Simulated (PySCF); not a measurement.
Identify the unknown among the candidates.

All candidates are C5H9Cl.

- 1H NMR: chemical shifts (computed TMS as zero) by class: 5.76 (1 H), 5.53 (1 H), 5.33 (1 H), 3.58 (1 H), 3.15 (1 H), 2.21 (1 H), 1.21 (3 H) ppm [GIAO PBE0/pcSseg-1]
- NMR, other nuclei: isotropic shieldings of nuclei other than C and H, by class: 874 (1 Cl) ppm [GIAO PBE0/pcSseg-1]
- Rotational structure: rotational constants A, B, C: 5.866, 1.423, 1.246 GHz [GFN2-xTB]
- Triplet: lowest triplet excitation (Tamm–Dancoff): 4.49 eV [TDA CAM-B3LYP/def2-SVPD]
- UV, strongest line: among the 8 lowest singlet transitions: S4 at 7.59 eV (163 nm, f = 0.266) [TDDFT CAM-B3LYP/def2-SVPD]
- 13C NMR: chemical shifts (computed TMS as zero) by class: 149.9 (1 C), 122.7 (1 C), 55.6 (1 C), 49.0 (1 C), 20.8 (1 C) ppm [GIAO PBE0/pcSseg-1]

The electronic properties come from PySCF, for the isolated species, density fitting. Levels stand in brackets. The structure is a single GFN2-xTB conformer in the gas phase; no vibrational or solvent corrections. NMR classes are plain means over equivalent atoms (diastereotopic ones count apart unless rotation or inversion swaps them), as if these changed places fast.

Task: Which candidate is it?
A. `C=C[C@@H](C)CCl`
B. `C/C=C(/C)CCl`
C. `CC/C=C/CCl`
D. `C/C=C(/Cl)CC`

Result: A. It is `C=C[C@@H](C)CCl`. Numbering: `[CH2:1]=[CH:2][C@@H:3]([CH3:4])[CH2:5][Cl:6]`. Its formula, C5H9Cl, gives 1 degree of unsaturation: 0 rings and 1 π bond in the structure found. 5 carbons fall into 5 classes; from least to most shielded: alkene CH carbon [C2] (149.9 ppm), terminal =CH2 carbon [C1] (122.7 ppm), sp3 C–Cl carbon [C5] (55.6 ppm), allylic carbon [C3] (49.0 ppm), methyl carbon [C4] (20.8 ppm). Hydrogen classes from least to most shielded: 1 H on an alkene CH carbon, C2 (5.76 ppm), 1 H on a terminal =CH2 carbon, C1 (5.53 ppm), 1 H on a terminal =CH2 carbon, C1 (5.33 ppm), 1 H on an sp3 C–Cl carbon, C5 (3.58 ppm), 1 H on an sp3 C–Cl carbon, C5 (3.15 ppm), 1 H on an allylic carbon, C3 (2.21 ppm), 3 H on a methyl carbon, C4 (1.21 ppm, a mean of values up to 1.4 ppm apart in this geometry). The other shieldings belong to: 874 ppm, alkyl chlorine [Cl6]. The optimised geometry has point group C1 and is an asymmetric top.

The others, at the same levels:
- `C/C=C(/Cl)CC` fails: its computed lowest triplet excitation (Tamm–Dancoff) is 4.16 eV (against 4.49 eV), strongest line among the 8 lowest singlet transitions is S2 at 6.64 eV (187 nm, f = 0.272) (against S4 at 7.59 eV) and rotational constant A is 3.140 GHz (against 5.866 GHz).
- `C/C=C(/C)CCl` fails: its computed 13C shifts are 140.4 (1 C), 135.1 (1 C), 47.9 (1 C), 25.7 (1 C), 17.1 (1 C) ppm, 1H shifts are 5.79 (1 H), 4.08 (2 H), 1.92 (3 H), 1.88 (3 H) ppm and rotational constant A is 3.499 GHz (against 5.866 GHz).
- `CC/C=C/CCl` fails: its computed strongest line among the 8 lowest singlet transitions is S1 at 6.69 eV (185 nm, f = 0.326) (against S4 at 7.59 eV), rotational constant A is 7.288 GHz (against 5.866 GHz) and smallest rotational constant is 0.957 GHz (against 1.246 GHz).

Each candidate is one conformer, not necessarily the lowest. The conformers computed, where there is a choice (atom-mapped SMILES and torsion angles):
- `[CH2:1]=[CH:2][C@@H:3]([CH3:4])[CH2:5][Cl:6]`: C1–C2–C3–C4 120°, C2–C3–C5–Cl6 174°
- `[CH3:1]/[CH:2]=[C:3](/[Cl:4])[CH2:5][CH3:6]`: C2–C3–C5–C6 -96°
- `[CH3:1]/[CH:2]=[C:3](/[CH3:4])[CH2:5][Cl:6]`: C2–C3–C5–Cl6 -94°
- `[CH3:1][CH2:2]/[CH:3]=[CH:4]/[CH2:5][Cl:6]`: C1–C2–C3–C4 -121°, C3–C4–C5–Cl6 -112°

Wall time of the runs with 15 atoms in the input: PBE0/pcSseg-1 NMR shielding (2 runs), 16 to 30 s each; TDDFT CAM-B3LYP/def2-SVPD (3 runs), 42 to 44 s each. They ran on one thread of Arm Neoverse N1 or Arm Neoverse V1 (where recorded). This isn't a like-for-like benchmark. Some hosts were shared with other jobs, which can slow a run.
